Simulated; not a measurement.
The gradient vanishes at this geometry of [water]+ (point group C2v).

```xyz
3

O      0.0905     0.3847     0.0000
H     -0.8393    -0.0056     0.0000
H      0.7489    -0.3791     0.0000
```
Charge +1, spin multiplicity 2.

Question: Minimum or saddle, according to PBE0/cc-pVDZ, unrestricted?

Answer: Minimum. Harmonic wavenumbers (cm⁻¹): 1442, 3356, 3415. At this point <S²> = 0.75.
